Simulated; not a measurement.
Input:

Input:
```yaml
crystal:
  periodic: [false, false, false]
  atoms:
    - {symbol: C, position_ang: [-0.04453387, 0.03318578, 0.00502584]}
    - {symbol: O, position_ang: [0.09773208, 1.30620570, -0.08538379]}
    - {symbol: O, position_ang: [-1.23978536, -0.40903312, 0.07102940]}
    - {symbol: H, position_ang: [-1.92466486, 0.28969885, 0.03800272]}
    - {symbol: C, position_ang: [1.05971659, -0.94098169, 0.02009182]}
    - {symbol: H, position_ang: [2.03627626, -0.45430974, 0.13501855]}
    - {symbol: H, position_ang: [0.88348327, -1.67233293, 0.82961566]}
    - {symbol: H, position_ang: [1.02755461, -1.50213992, -0.93633782]}
    - {symbol: H, position_ang: [1.02260351, 1.60790221, -0.13180966]}
basis:
  gaussian:
    orbitals: def2-TZVP
hamiltonian:
  xc: b3lyp
  dispersion: d3bj
total_charge: 1
relax: {f_tol: 0.002, max_steps: 150}
```

Problem. What final total energy does it print?

Solution. -229.50931 Eh (B3LYP-D3(BJ)/def2-TZVP). The basis has 154 functions. The run takes around 3 core-minutes (rough).

It need not be the lowest isomer of its formula.
